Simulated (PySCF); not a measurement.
**Partners of cyanide**

Gas-phase complexes of cyanide (charge -1), each in one structure from a short search with a few starts, optimised by PBE0-D3(BJ)/def2-SVPD or PBE0-D3(BJ)/def2-TZVPD; other ways of binding may lie lower. Energies in kcal/mol, wB97M-D3(BJ)/def2-TZVPD, counterpoise-corrected (PySCF): interaction is complex less parts frozen as they stand in it, binding adds what it costs to deform them. Contacts are written partner···cyanide; electrostatic, Pauli and orbital are terms of the uncorrected same energy, whose rest is dispersion or correlation.

4 other partners are left out, for which the search missed the form known or expected to bind best.

Frequency runs check only 6 of the 9 structures; these show no clear imaginary mode.

Q: Order these partners of cyanide by binding energy, strongest first: hydrogen cyanide, selenium difluoride, ammonia, water, fluorosilane, sulfur trioxide, GeH3F, hydrogen fluoride, fluoroform.

A: sulfur trioxide (-64.5), selenium difluoride (-40.2), GeH3F (-27.5), hydrogen fluoride (-27.0), fluorosilane (-26.6), water (-15.9), fluoroform (-14.1), ammonia (-8.7), hydrogen cyanide (8.0).
```csv
partner,contact,distance (Å),binding,interaction,electrostatic,Pauli,orbital
sulfur trioxide,S···C,1.81,-64.5,-86.2,-199.7,311.9,-197.1
selenium difluoride,Se···C,1.99,-40.2,-58.6,-165.7,238.6,-131.2
GeH3F,Ge···C,2.19,-27.5,-43.3,-105.3,122.6,-60.1
hydrogen fluoride,H···N,1.47,-27.0,-31.3,-41.9,39.4,-28.3
fluorosilane,Si···N,1.98,-26.6,-44.1,-95.6,118.9,-66.5
water,H···N,1.75,-15.9,-16.7,-24.7,21.1,-12.6
fluoroform,H···C,2.03,-14.1,-15.1,-23.8,20.0,-10.9
ammonia,H···N,2.01,-8.7,-9.0,-12.8,11.0,-6.8
hydrogen cyanide,C···C,1.49,8.0,-18.3,-203.8,457.7,-271.4
```

Cost: 15 timed runs behind this (inputs of 4 to 7 atoms) took 8.8 s to 5.8 min of wall time each (median 61 s), on one thread of various AMD EPYC, Arm Neoverse and Intel Xeon processors. The hosts were shared with other jobs, which can slow a run.
